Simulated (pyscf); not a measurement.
## Multi-bond step: silanol (HO–SiH₃) + HO–Zn–OH → HO–SiH₂–O–Zn–OH + hydrogen (H₂)

Gas phase, singlet surface, charge 0. Bonds broken: O1–H4, Zn2–O6, Si7–H9. Bonds formed: O1–Zn2, H4–H9, O6–Si7. Single points on ωB97X-D3(BJ)/def2-SVP structures (PySCF, gas phase).

Transition state (Å):

```xyz
11

O      0.8227     0.1774    -0.5635
Zn     1.0816    -0.9523     0.9666
O      1.8712    -2.2691     1.8824
H      0.6152     0.8744    -1.5210
H      2.5915    -2.6962     1.4072
O     -0.4355     0.2590     1.4671
Si    -0.4975     1.1628    -0.0986
H     -1.0725     0.3687     2.1778
H     -0.0635     1.6558    -1.7973
H     -1.8858     0.8469    -0.5188
H     -0.2883     2.5481     0.3894
```

One imaginary mode, 1523i cm⁻¹; descent along it reached the two sides named, in the forms told below.

| bond | change | reactant side (Å) | saddle | product side |
|---|---|---|---|---|
| O1–H4 | breaks | 0.962 | 1.202 | 2.359 |
| Zn2–O6 | breaks | 1.882 | 2.005 | 2.223 |
| Si7–H9 | breaks | 1.530 | 1.821 | 4.6 |
| O1–Zn2 | forms | 1.999 | 1.920 | 1.857 |
| H4–H9 | forms | 2.266 | 1.071 | 0.763 |
| O6–Si7 | forms | 1.961 | 1.809 | 1.722 |

Electronic energies relative to the separated reactants (kcal/mol):

```csv
level,barrier,reaction energy,reverse barrier
ωB97X-D3(BJ)/def2-TZVP,7.1,-30.6,37.7
PBE/def2-TZVP,9.5,-23.9,33.4
r²SCAN/def2-TZVP,5.9,-29.2,35.2
B3LYP-D3(BJ)/def2-TZVP,10.9,-27.3,38.2
PBE0-D3(BJ)/def2-TZVP,6.9,-26.8,33.6
M06-2X/def2-TZVP,4.3,-33.4,37.7
ωB97M-D3(BJ)/def2-TZVP,9.4,-27.8,37.3
HF/def2-TZVP,23.3,-27.4,50.7
```

With ωB97M-D3(BJ)/def2-TZVP energies and thermal terms (ideal gas, 1 atm, RRHO with modes under 100 cm⁻¹ raised to 100, one conformer, R ln 2 for chiral ones without a mode under 150 cm⁻¹), in kcal/mol:

| T (K) | ΔH‡ | ΔG‡ | ΔH | ΔG |
|---|---|---|---|---|
| 298 | 7.9 | 20.5 | -30.1 | -27.1 |
| 600 | 8.1 | 33.2 | -29.0 | -24.6 |
| 900 | 8.7 | 45.6 | -28.2 | -22.5 |
| 1200 | 9.5 | 57.8 | -27.5 | -20.8 |

On the reactant side the descent ends in an adduct with a O–Zn, O–Si contact, 17.0 kcal/mol under the separated species and 24.1 kcal/mol under the saddle at ωB97X-D3(BJ)/def2-TZVP. On the product side the descent ends in an adduct in which the hydroxyl oxygen on silicon (O6) still touches Zn at 2.223 Å (not fully relaxed), 0.9 kcal/mol under the separated species and 38.6 kcal/mol under the saddle at ωB97X-D3(BJ)/def2-TZVP. What is counted as formed (O–Zn, O–Si) is already present as a longer contact in the reactant adduct; forming that adduct is a step of its own. At the saddle there is also a short H–Si contact that neither side keeps. The separate HO–SiH₂–O–Zn–OH is likewise closed to a four-membered ring by a dative contact from the hydroxyl oxygen on silicon to Zn; Si and Zn are near each other across the ring but not bonded. This is the saddle that the search found; another between the same sides may lie lower. Elements up to Kr have no core potential and no relativistic terms here.
